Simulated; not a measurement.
Input file for the program: R-wB97M-V/def2-TZVPPD on CH3F (SMILES CF) with ghost functions, monomers drawn apart or pushed together. Files ending in .json are basis or fitting sets from the Basis Set Exchange.

Input:
```yaml
crystal:
  periodic: [false, false, false]
  atoms:
    - {symbol: C, position_ang: [0.08672985, -0.71236164, -0.22889416]}
    - {symbol: F, position_ang: [0.32033012, 0.51066980, 0.40338687]}
    - {symbol: H, position_ang: [-0.02825051, -1.47859878, 0.53634464]}
    - {symbol: H, position_ang: [-0.82289845, -0.62502595, -0.82320302]}
    - {symbol: H, position_ang: [0.93838050, -0.93642624, -0.87133675]}
basis:
  gaussian:
    orbitals: def2-TZVPPD.json
    ghost_atoms:
      - {symbol: F, position_ang: [0.02866519, -1.21285356, 5.46685641]}
      - {symbol: C, position_ang: [0.28370358, 0.10073263, 5.74923206]}
      - {symbol: F, position_ang: [0.32554117, 0.24179845, 7.10424535]}
      - {symbol: H, position_ang: [-0.53060627, 0.70585608, 5.35304506]}
      - {symbol: H, position_ang: [1.25552680, 0.36328624, 5.33352636]}
hamiltonian:
  xc: {name: wB97M-V}
scf: {lower_state_search: off}
```

It printed:

```
WARN dft: RAYON_NUM_THREADS=1 ignored (pool sized by the plan → 1); use --threads N
Functional definition: wB97M-V
these checks for a lower state are left out or cut short: stability, starts, cluster_reference, orbital_swaps, neighbouring_geometries, increment
integrals: 0.21 GiB planned
1192 factors; their error is unknown
integrals: 0.25 GiB planned
377 factors; integrals over basis functions are off by at most 3.8e-5 eV
mean field: 1.67 GiB planned
mean field evaluation 1: about -3801.6781 eV, gradient 2.5e1 eV
mean field evaluation 2: about -3802.1642 eV, gradient 2.2e1 eV
mean field evaluation 4: about -3802.7756 eV, gradient 1.0e0 eV
mean field evaluation 8: about -3802.7724 eV, gradient 4.5e-1 eV
mean field evaluation 16: about -3802.7726 eV, gradient 2.7e-6 eV
mean field -3802.77260636 eV, -139.7493156717 hartree, gradient 2.7e-6 eV, S^2 0.000000; 0 other end points of the search recorded, 0 dependent functions left out
reference -3802.77265229 eV, -139.7493173597 hartree; 9, 9 occupied and 270, 270 virtual orbitals, 1192 factors
Total energy: -3802.77265229 eV, -139.7493173597 hartree
Checks for a lower state left out: stability, starts, cluster_reference, orbital_swaps, neighbouring_geometries, increment
```

Self-consistency was reached.

Cost: about 11 core-seconds (a rough figure).
